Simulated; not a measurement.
The pair A = CH4O (SMILES CO) (first 6 atoms), B = CH5N (SMILES CN); geometry from B3LYP-D3(BJ)/def2-TZVP.
(charge 0, multiplicity 1):
```xyz
13

C      0.73666     0.27661     0.26200
O      0.50166    -0.91356     0.98112
H     -0.19379     0.76658    -0.05503
H      1.30309     0.02065    -0.63455
H      1.32656     1.00479     0.83584
H      0.00762    -0.68724     1.79613
C      0.54945     0.05274     4.28761
N     -0.66299    -0.22539     3.50937
H      1.05582     0.91830     3.86008
H      1.22778    -0.79589     4.20230
H      0.36811     0.24910     5.35017
H     -1.30440     0.55806     3.54169
H     -1.15596    -1.02877     3.88134
```

Frozen-core correlation. MP2 and its Hartree–Fock in aug-cc-pVTZ are density fitted.

The values were computed with an electronic-structure code (Gaussian basis) for Hartree–Fock, density functionals and correlated methods. Values without a source in brackets are computed.

The counterpoise-corrected interaction energy is E(AB) − E(A in the pair's basis) − E(B in the pair's basis). Total energies (hartree):

```json
[
 {"level": "HF/aug-cc-pVDZ", "AB": "-210.2988601", "A in the pair's basis": "-115.0607685", "B in the pair's basis": "-95.2312250"},
 {"level": "MP2/aug-cc-pVDZ", "AB": "-211.0084044", "A in the pair's basis": "-115.4222421", "B in the pair's basis": "-95.5749376"},
 {"level": "HF/aug-cc-pVTZ", "AB": "-210.3533388", "A in the pair's basis": "-115.0909984", "B in the pair's basis": "-95.2554939"},
 {"level": "MP2/aug-cc-pVTZ", "AB": "-211.2086565", "A in the pair's basis": "-115.5289159", "B in the pair's basis": "-95.6676293"},
 {"level": "CCSD(T)/aug-cc-pVDZ", "AB": "-211.0819525", "A in the pair's basis": "-115.4560963", "B in the pair's basis": "-95.6150144"}
]
```

Question: Work out the counterpoise-corrected interaction energy at the basis-set limit: extrapolate the MP2 correlation part as X⁻³, take Hartree–Fock from the larger set, and add the CCSD(T) − MP2 difference of aug-cc-pVDZ.

Answer: 
1. Differences (1 hartree = 627.509 kcal/mol): HF/aug-cc-pVDZ -4.309; MP2/aug-cc-pVDZ -7.044; HF/aug-cc-pVTZ -4.296; MP2/aug-cc-pVTZ -7.600; CCSD(T)/aug-cc-pVDZ -6.803.
2. Correlation parts, MP2 less HF: -2.735 in aug-cc-pVDZ (X = 2), -3.304 in aug-cc-pVTZ (X = 3).
3. Limit (3³·(-3.304) − 2³·(-2.735))/(3³ − 2³) = -3.543; with HF/aug-cc-pVTZ it gives -7.840.
4. CCSD(T) less MP2 in aug-cc-pVDZ: 0.240.
Result: -7.60 kcal/mol, against -7.04 at MP2/aug-cc-pVDZ. It is an estimate of this method's limit, not of the exact value.

The program is a code for electronic structure.
